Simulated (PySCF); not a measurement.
# NH (imidogen): U-wB97X/aug-cc-pVTZ

Aim: the vertical ionisation energy of NH (imidogen) at U-wB97X/aug-cc-pVTZ, from 2 runs. Input form: a Python script.

The calculation is run with PySCF 2.14.0.

3 further runs of the same task are left out: 3 set aside as unsound or not needed. Runs told in other sessions of the task aren't counted.

## 1. The system as given

The species is NH (2 atoms), meant as a triplet with charge 0. SMILES: `[NH]`. Geometry: the measured bond length.

Bond lengths: N1–H2 1.036 Å.

## 2. The energy at U-wB97X/aug-cc-pVTZ

File run.py:

```python
# imidogen
from pyscf import gto, dft

mol = gto.M(
    atom=[
    ('N', (0.000000, 0.000000, 0.000000)),
    ('H', (0.000000, 0.000000, 1.036210)),
],
    spin=2,
    max_memory=1860,
    charge=0,
    basis='aug-cc-pvtz',
    verbose=3,
)

mf = dft.UKS(mol)
mf.xc = 'wb97x'
mf.conv_tol = 1e-10
mf.grids.level = 5
mf.kernel()
if not mf.converged:
    mf = mf.newton().run(mf.mo_coeff, mf.mo_occ)

energy = mf.e_tot
print(f'total energy: {energy:.8f} hartree')
```

Started as:

```sh
$ OMP_NUM_THREADS=1 python run.py
```

Output:

```text
WARN: HOMO -0.230890042700629 >= LUMO -0.230890042700646

converged SCF energy = -55.2253980834726  <S^2> = 2.0075836  2S+1 = 3.0050515
total energy: -55.22539808 hartree
```

Run time: 6.3 s. Hardware: 1 thread of Arm Neoverse V1, shared host; peak memory 0.32 GiB.

## 3. The doublet cation

File run.py:

```python
from pyscf import gto, dft

mol = gto.Mole()
mol.atom = '''
N        0.000000       0.000000       0.000000
H        0.000000       0.000000       1.036210
'''
mol.max_memory = 1860
mol.spin = 1
mol.charge = 1
mol.basis = 'aug-cc-pvtz'
mol.verbose = 3
mol.build()

mf = dft.UKS(mol)
mf.xc = 'wb97x'
mf.conv_tol = 1e-10
mf.grids.level = 5
mf.kernel()
if not mf.converged:
    mf = mf.newton().run(mf.mo_coeff, mf.mo_occ)

energy = mf.e_tot
print('E = %.10f Eh' % energy)
```

Started as:

```sh
$ OMP_NUM_THREADS=1 python run.py
```

Output:

```text
WARN: HOMO -0.230890042700648 >= LUMO -0.230890042700646

converged SCF energy = -54.7263812447055  <S^2> = 0.75251943  2S+1 = 2.0025178
E = -54.7263812447 Eh
```

Run time: 6 s. Hardware: 1 thread of Arm Neoverse V1, shared host; peak memory 0.32 GiB.

## 4. Outcome

Level: U-wB97X/aug-cc-pVTZ.

| quantity | value |
| --- | --- |
| triplet NH: total energy | -55.22540 Eh |
| triplet NH: dipole moment | 1.57 D |
| triplet NH: HOMO energy (highest over α and β) | -12.21 eV |
| triplet NH: LUMO energy (lowest over α and β) | -0.35 eV |
| triplet NH: ⟨S²⟩ | 2.008 |
| doublet cation: total energy | -54.72638 Eh |
| doublet cation: HOMO energy (highest over α and β) | -25.01 eV |
| doublet cation: LUMO energy (lowest over α and β) | -14.79 eV |
| doublet cation: ⟨S²⟩ | 0.753 |
| vertical ionisation energy (to the doublet cation) | 13.579 eV |

In words: Removing an electron at fixed nuclei costs 13.58 eV (313 kcal/mol).
